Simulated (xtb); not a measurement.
C₅H₄N (SMILES [c]1ccccn1), doublet, at a GFN2-xTB geometry. Base run: xtb with GFN1-xTB.

The xtb input:
```
$ xtb mol.xyz --gfn 1 --chrg 0 --uhf 1 --json

# file mol.xyz
10

N     -0.00964627     0.06176618     1.39312429
C      0.01052145     0.05563648    -1.32151880
C      0.00843127     1.16003225     0.73652206
C     -0.01902078    -1.10785450     0.76767008
C     -0.00911288    -1.14219824    -0.61640106
C      0.01996666     1.26655828    -0.63906399
H      0.01851369     0.04961327    -2.40308632
H     -0.03428343    -2.00036717     1.37795163
H     -0.01659046    -2.08816683    -1.13625412
H      0.03516978     2.21351181    -1.15373102
```

Each row names what was changed in the base input (with any setting that the change needs).

```
change                         ΔE vs base (eV)  SCF cycles  dipole (D)
-----------------------------  ---------------  ----------  ----------
base                                      0.00          10        2.63
charge = 1; multiplicity = 3             15.25          16           -
charge = 0; multiplicity = 6              9.40          15        1.15
charge = 2; multiplicity = 2             35.10          13           -
charge = -1; multiplicity = 1            -5.63           9           -
charge = 1; multiplicity = 1             13.10          12           -
charge = 0; multiplicity = 4              4.39          17        1.49
```

All states are at the same geometry, so the differences are vertical. In GFN-xTB differences between charges lack an empirical shift and aren't ionisation energies, and spin states lack spin polarisation.
